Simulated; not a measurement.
Input for the program: R-r2SCAN/def2-TZVPPD on CH3Cl (SMILES CCl) with ghost functions, monomers drawn apart or pushed together. Files ending in .json are basis or fitting sets from the Basis Set Exchange.

Input:
```yaml
crystal:
  periodic: [false, false, false]
  atoms:
    - {symbol: C, position_ang: [-0.60281198, 0.97142608, 3.08806335]}
    - {symbol: Cl, position_ang: [0.87589517, -0.05139463, 2.95887309]}
    - {symbol: H, position_ang: [-0.36490809, 1.82197833, 3.71895257]}
    - {symbol: H, position_ang: [-0.86909060, 1.28793961, 2.08422015]}
    - {symbol: H, position_ang: [-1.38708175, 0.36780369, 3.53388559]}
basis:
  gaussian:
    orbitals: def2-TZVPPD.json
    ghost_atoms:
      - {symbol: C, position_ang: [-0.52141351, -0.45723633, -0.31723253]}
      - {symbol: O, position_ang: [0.13506184, 0.73318891, 0.09352911]}
      - {symbol: H, position_ang: [0.16233157, -1.15025171, -0.81906902]}
      - {symbol: H, position_ang: [-1.29800949, -0.16694498, -1.02376065]}
      - {symbol: H, position_ang: [-0.99145332, -0.97866530, 0.52415896]}
      - {symbol: H, position_ang: [0.79730805, 0.49673211, 0.75477894]}
hamiltonian:
  xc: {name: r2SCAN}
scf: {lower_state_search: off}
```

It printed:

```
WARN dft: RAYON_NUM_THREADS=1 ignored (pool sized by the plan → 1); use --threads N
Functional definition: r2SCAN
these checks for a lower state are left out or cut short: stability, starts, cluster_reference, orbital_swaps, neighbouring_geometries, increment
integrals: 0.22 GiB planned
1221 factors; their error is unknown
mean field: 1.56 GiB planned
mean field evaluation 1: about -13603.3373 eV, gradient 4.5e1 eV
mean field evaluation 2: about -13598.4043 eV, gradient 6.0e1 eV
mean field evaluation 4: about -13607.9077 eV, gradient 1.8e0 eV
mean field evaluation 8: about -13607.9150 eV, gradient 1.4e-1 eV
mean field evaluation 16: about -13607.8929 eV, gradient 9.4e-5 eV
mean field -13607.89289420 eV, -500.0808401006 hartree, gradient 4.0e-6 eV, S^2 0.000000; 0 other end points of the search recorded, 0 dependent functions left out
reference -13607.89291264 eV, -500.0808407784 hartree; 13, 13 occupied and 271, 271 virtual orbitals, 1221 factors
Total energy: -13607.89291264 eV, -500.0808407784 hartree
Checks for a lower state left out: stability, starts, cluster_reference, orbital_swaps, neighbouring_geometries, increment
```

The run converged.

Cost: roughly 7 core-seconds.
